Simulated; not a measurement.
# bcc V: work function of the (111) face by level of theory

No measured value is used here.

```
level (code)     value (eV)
---------------  ----------
LDA           4.17
PBE           3.82
PBEsol        3.93
r²SCAN        3.86
HSE06         3.98
```

Computed faces are unreconstructed. HSE06: exact exchange on metals is sensitive to the k mesh and can open a false gap. HSE06: the run warned that the count of filled bands differs between k points. Values are at the level's own relaxed cell; HSE06 at the r²SCAN cell. The HSE06 slab has 12 atomic layers and the others 18, so part of HSE06's difference from the other levels may come from slab thickness. The program's density-functional and Hartree–Fock values are scalar-relativistic unless marked +SOC, with PAW data made under PBE.

The program is an electronic-structure code.
